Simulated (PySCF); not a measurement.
Job for PySCF: R-HF/STO-3G on CH5N (SMILES CN), a point of a bond scan (R = 1.316 Å).

```python
from pyscf import gto, scf, dft, mp
from pyscf.data.elements import chemcore

mol = gto.M(
    atom='''
    C    -0.70005941    0.06748855    0.07138632
    N     0.59308510   -0.03727685   -0.15026991
    H    -1.23298531   -0.63141399   -0.57539667
    H    -1.03026206    1.07211150   -0.19787553
    H    -1.01405252   -0.12459213    1.10674035
    H     0.92255991   -0.96671259    0.08101797
    H     1.11035628    0.61137925    0.43074155
    ''',
    basis='sto-3g',
    charge=0, spin=0, verbose=3, max_memory=1800)
mf = scf.RHF(mol)
mf.conv_tol = 1e-8
mf.max_cycle = 100
mf.kernel()
if not mf.converged:
    mf = mf.newton().run(mf.mo_coeff, mf.mo_occ)
```

The log:

```
converged SCF energy = -94.0036489486748
```

The run converged.

Cost: very roughly 0.06 core-seconds.
